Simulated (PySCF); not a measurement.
Molecule: `Cn1cccc1`, C$_{5}$H$_{7}$N.

Geometry:
```
atom   x (Å)   y (Å)   z (Å)
  C1   1.998   0.067   0.162
  N2   0.565   0.060   0.028
  C3  -0.219  -1.061  -0.031
  C4  -1.522  -0.669  -0.252
  C5  -1.522   0.749  -0.336
  C6  -0.218   1.165  -0.163
  H7   2.322   0.993   0.656
  H8   2.503  -0.004  -0.816
  H9   2.319  -0.780   0.784
 H10   0.215  -2.051   0.094
 H11  -2.382  -1.331  -0.333
 H12  -2.381   1.398  -0.495
 H13   0.216   2.163  -0.156
```

Geometry PBE0-D3(BJ)/def2-SVP throughout; GIAO in PySCF, gas phase, one conformer, non-relativistic; equivalent atoms averaged; functional PBE0.

For orientation, IGLO-III gives these absolute shieldings σ: C3/C6 56.9, C4/C5 67.1, C1 146.8, N2 86.6, H10/H13 24.76, H11/H12 25.06, H7/H8/H9 27.76 ppm.

A run gave: C3/C6 76.0, C4/C5 87.2, C1 159.8, N2 108.7, H10/H13 24.72, H11/H12 25.02, H7/H8/H9 27.71 ppm (absolute shieldings σ).

Which basis set was used in that run?
A. cc-pVDZ
B. pcSseg-0
C. aug-cc-pVDZ
D. cc-pVTZ
E. pcSseg-2

## Answers

C. C3/C6 tells them apart best: aug-cc-pVDZ gives 76.0, cc-pVTZ gives 64.9, cc-pVDZ gives 78.5, pcSseg-2 gives 56.0, pcSseg-0 gives 62.3 ppm.

Run times: 6 timed runs behind this (inputs of 13 atoms) needed 4.8 to 43 s of wall time each (median 26 s), on one thread of Arm Neoverse V1. For example: PBE0/pcSseg-0 NMR shielding, 4.8 s; PBE0/aug-cc-pVDZ NMR shielding, 20 s; PBE0/IGLO-III NMR shielding, 31 s; PBE0/pcSseg-2 NMR shielding, 43 s. Each time covers all that its run computed. The hosts were shared with other jobs.
